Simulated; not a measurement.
PBE against CCSD(T) for [hydrogen sulfide]+. Each level is taken at its own relaxed geometries (where no basis is named, def2-TZVP; correlated levels with the program's default frozen cores; DFT functionals carry a dispersion term only where D3 is named; B3LYP without a tag has the VWN-RPA local term).

The structure compared is the lowest at CCSD(T) among those that both levels reach and that pass the checks made (modes over 15 cm⁻¹, clear bonding, no singlet with degenerate open orbitals and, where defined, T1 under 0.022 for singlets or 0.03 for open shells and <S²> within 0.1 of the pure value). Its geometry at PBE:

```xyz
3

S     -0.0417     0.6339    -0.0089
H     -0.9689    -0.3823    -0.0018
H      1.0108    -0.2516     0.0106
```
Charge +1, spin multiplicity 2.

| quantity | BLYP/6-31G* | B3LYP/6-31G* | PBE | r2SCAN | B3LYP (VWN5) | PBE0 | CCSD(T) |
|---|---|---|---|---|---|---|---|
| mean S–H bond of the doublet (Å) | 1.378 | 1.364 | 1.376 | 1.364 | 1.364 | 1.363 | ___ |
| highest mode of the doublet (cm⁻¹) | 2522 | 2629 | 2501 | 2580 | 2560 | 2599 | ___ |
| harmonic zero-point energy of the doublet (kcal/mol) | 8.90 | 9.26 | 8.78 | 9.06 | 9.01 | 9.11 | ___ |

Estimate the withheld CCSD(T) values from the levels shown.


- mean S–H bond of the doublet (Å), CCSD(T): 1.361
- highest mode of the doublet (cm⁻¹), CCSD(T): 2598
- harmonic zero-point energy of the doublet (kcal/mol), CCSD(T): 9.14

PBE − CCSD(T): mean S–H bond of the doublet (Å) +0.014; highest mode of the doublet (cm⁻¹) -97; harmonic zero-point energy of the doublet (kcal/mol) -0.36.

Open shells are unrestricted. CCSD(T) started from a stationary point reached with PBE0/def2-TZVP. Only some starts were tried; other isomers or loose complexes may lie lower. Multiplicity 4 is left out (loose pieces at CCSD(T)). Modes are matched by rank, not by symmetry. The multiplicity alone is fixed; the levels may sit in different spatial states. 

CCSD(T) is a level with limits of its own, so these are differences from it and not errors. Differences are taken before rounding.
Like structures have the same bonds, angles within 12° and torsions within 30°; open shells and d-metal species must also agree within 0.045 Å and 12 % in the top mode, and such a diatomic may not be both longer by over 0.015 Å and stiffer by over 3 % at one level, to screen out the grossest mismatches of electronic state.
Bonds are judged by distance (1.2 times the sum of covalent radii, 1.32 for bridging hydrogen, 1.5 where pieces are held stiffly; atoms across a flat four-ring of two O, N, S or halogen bridges, and doubly bridged s-block atoms, are not joined).
